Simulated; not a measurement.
# Nudged elastic band run: CH6BCl

Input file:

```yaml
crystal:
  periodic: [false, false, false]
  atoms:
    - { symbol: B, position_ang: [0.012856, -0.004113, 0.363938] }
    - { symbol: C, position_ang: [0.12909, 0.392427, 1.875957] }
    - { symbol: H, position_ang: [-0.727743, 0.104716, 2.504723] }
    - { symbol: H, position_ang: [1.066419, 0.082522, 2.361688] }
    - { symbol: H, position_ang: [0.138696, 1.501725, 1.86362] }
    - { symbol: H, position_ang: [0.997685, -0.007503, -0.343563] }
    - { symbol: H, position_ang: [-1.069655, -0.021314, -0.184343] }
    - { symbol: Cl, position_ang: [0.066981, -2.575653, 0.538766] }
    - { symbol: H, position_ang: [-1.048331, -2.659608, 1.178817] }
basis:
  gaussian: { orbitals: def2-SVP }
hamiltonian:
  xc: pbe0
  dispersion: d4
neb:
  order_check: false
  images: 5
  f_tol: 0.03
  max_iterations: 60
  initial_path: linear
  final_atoms:
    - { symbol: B, position_ang: [-0.07104963, -0.68989502, -0.72818032] }
    - { symbol: C, position_ang: [-0.02348684, 0.03491768, 2.60743666] }
    - { symbol: H, position_ang: [-0.94460539, 0.29650235, 3.14430894] }
    - { symbol: H, position_ang: [0.83861105, 0.13781298, 3.27913465] }
    - { symbol: H, position_ang: [0.10214493, 0.71223327, 1.75168112] }
    - { symbol: H, position_ang: [1.01914667, -0.18659893, -0.79841614] }
    - { symbol: H, position_ang: [-1.09818376, -0.06528693, -0.76258989] }
    - { symbol: Cl, position_ang: [-0.16774469, -2.4231213, -0.59089938] }
    - { symbol: H, position_ang: [-0.08883435, -1.00336512, 2.25712736] }
```

Launched with:

```bash
$ dft run input.yaml --threads 1 --pin off --max-ram 2048MiB --backend cpu --events-out ev --progress --plain --runs-dir out
```

Output, in part (warnings, iteration lines, the closing report on the highest movable image, with atoms numbered from 0):

```
NEB end point (image 0): max|allowed force component| = 1.909e-2 eV/Å (the criterion of neb.relax_end_points is 1.000e-2)
NEB end point (image 6): max|allowed force component| = 1.280e-2 eV/Å (the criterion of neb.relax_end_points is 1.000e-2)
NEB iter   1: max|band force component| = 5.746e0 eV/Å  barrier→ = 4.6738 eV  barrier← = 5.6022 eV  Δτ_max = 0.2000 Å  (175 SCF iters)
NEB iter   2: max|band force component| = 3.546e0 eV/Å  barrier→ = 3.1169 eV  barrier← = 4.0454 eV  Δτ_max = 0.2000 Å  (137 SCF iters)
NEB iter   3: max|band force component| = 8.083e0 eV/Å  barrier→ = 2.2285 eV  barrier← = 3.1570 eV  Δτ_max = 0.1012 Å  (139 SCF iters)
NEB iter   4: max|band force component| = 2.694e0 eV/Å  barrier→ = 1.6886 eV  barrier← = 2.6171 eV  Δτ_max = 0.2000 Å  (140 SCF iters)
NEB iter   5: max|band force component| = 2.145e0 eV/Å  barrier→ = 1.1035 eV  barrier← = 2.0320 eV  Δτ_max = 0.1994 Å  (135 SCF iters)
NEB iter   6: max|band force component| = 1.408e0 eV/Å  barrier→ = 0.4367 eV  barrier← = 1.3651 eV  Δτ_max = 0.0930 Å  (133 SCF iters)
NEB iter   7: max|band force component| = 8.429e-1 eV/Å  barrier→ = 0.3333 eV  barrier← = 1.2617 eV  CI = image 3  Δτ_max = 0.2000 Å  (137 SCF iters)
NEB iter   8: max|band force component| = 4.746e-1 eV/Å  barrier→ = 0.5265 eV  barrier← = 1.4550 eV  CI = image 3  Δτ_max = 0.0932 Å  (137 SCF iters)
NEB iter   9: max|band force component| = 1.946e-1 eV/Å  barrier→ = 0.5145 eV  barrier← = 1.4429 eV  CI = image 3  Δτ_max = 0.0218 Å  (133 SCF iters)
NEB iter  10: max|band force component| = 6.928e-2 eV/Å  barrier→ = 0.5105 eV  barrier← = 1.4389 eV  CI = image 3  Δτ_max = 0.0451 Å  (135 SCF iters)
NEB iter  11: max|band force component| = 2.809e-1 eV/Å  barrier→ = 0.5094 eV  barrier← = 1.4379 eV  CI = image 3  Δτ_max = 0.0223 Å  (118 SCF iters)
NEB iter  12: max|band force component| = 7.014e-2 eV/Å  barrier→ = 0.5079 eV  barrier← = 1.4363 eV  CI = image 3  Δτ_max = 0.0355 Å  (124 SCF iters)
NEB iter  13: max|band force component| = 5.339e-2 eV/Å  barrier→ = 0.5067 eV  barrier← = 1.4352 eV  CI = image 3  Δτ_max = 0.0344 Å  (130 SCF iters)
NEB iter  14: max|band force component| = 1.042e-1 eV/Å  barrier→ = 0.5055 eV  barrier← = 1.4340 eV  CI = image 3  Δτ_max = 0.0172 Å  (131 SCF iters)
NEB iter  15: max|band force component| = 1.524e-1 eV/Å  barrier→ = 0.5048 eV  barrier← = 1.4333 eV  CI = image 3  Δτ_max = 0.0086 Å  (128 SCF iters)
NEB iter  16: max|band force component| = 2.333e-2 eV/Å  barrier→ = 0.5045 eV  barrier← = 1.4330 eV  CI = image 3  Δτ_max = 0.0000 Å  (232 SCF iters)
Total energy: -14321.05300287 eV, -526.2889906970 hartree
Atom 0 at     0.047769    -0.191799     0.290496 Å, force    -0.009615    -0.009460    -0.001201 eV/Å
Atom 1 at    -0.141782    -0.033708     1.957067 Å, force    -0.011746     0.012059    -0.017792 eV/Å
Atom 2 at    -1.076702    -0.370339     2.430034 Å, force    -0.000790    -0.001316    -0.000232 eV/Å
Atom 3 at     0.718159    -0.275961     2.597159 Å, force     0.000346    -0.002149     0.006349 eV/Å
Atom 4 at    -0.205788     1.066960     1.898973 Å, force     0.007562    -0.001427     0.007792 eV/Å
Atom 5 at     1.145937     0.146781    -0.064425 Å, force     0.001656     0.000240    -0.001103 eV/Å
Atom 6 at    -0.950925     0.109115    -0.308877 Å, force     0.000901     0.001462    -0.001172 eV/Å
Atom 7 at     0.096195    -2.320823     0.130311 Å, force    -0.002380     0.006090    -0.005416 eV/Å
Atom 8 at    -0.066864    -1.317026     1.228866 Å, force     0.014066    -0.005498     0.012776 eV/Å
Dipole moment:    -0.058012     0.174004     0.436200 e Å
```

The forces met the threshold. Another band between the same ends (5 images) ends at a top of the same energy, where a vibrational analysis finds 1 clearly imaginary mode. The orbitals stay closed-shell, which can raise the energy where a bond breaks towards radicals; this wasn't checked here.

Final band (atoms are numbered from 1 in the order of the input):

```
image  path coordinate (Å)  energy (eV)  B1–C2 (Å)  Cl8–H9 (Å)  B1–Cl8 (Å)
    0                 0.00         0.00       1.57        1.29        2.58
    1                 0.78         0.01       1.57        1.29        2.61
    2                 1.57         0.11       1.57        1.29        2.65
    3                 2.35         0.50       1.68        1.50        2.14
    4                 3.24        -0.55       2.30        2.20        1.81
    5                 4.14        -0.89       2.95        2.77        1.75
    6                 5.03        -0.93       3.41        3.18        1.74
```

Run time: 2.7 min on 1 thread of Arm Neoverse V2 (shared host), peak memory 0.17 GiB.
